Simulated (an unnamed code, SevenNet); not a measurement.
# How the volume per atom of Bi2S3 (Pnma, No. 62) moves with the method

No measured value is used here.

```tsv
level (code)	value (Å³/atom)
SevenNet-0 (SevenNet)	?
LDA (unnamed code)	?
PBE (unnamed code)	26.62
PBEsol (unnamed code)	24.26
PBE-D3(BJ) (unnamed code)	24.30
PBE-D4 (unnamed code)	24.30
r²SCAN (unnamed code)	26.06
```

Fill in the missing entries.


- SevenNet-0 (SevenNet), value (Å³/atom): 26.46
- LDA (unnamed code), value (Å³/atom): 23.50

Density-functional levels without +SOC have no spin–orbit coupling. SevenNet-0, LDA, PBE, PBEsol, PBE-D3(BJ), PBE-D4, r²SCAN: the relaxation could not lower the start's symmetry, so the cell can be a saddle point above a distorted one. The unnamed code's density-functional and Hartree–Fock values are scalar-relativistic unless marked +SOC, with PAW data made under PBE.

The PBE-D4 cell is the PBE-D3(BJ) cell, left unmoved because its remaining stress was small (about 0.02 GPa). Their equal volumes therefore don't resolve the small difference between the two corrections.

Machine-learned potentials (SevenNet-0) are trained on DFT data, which may include these solids.
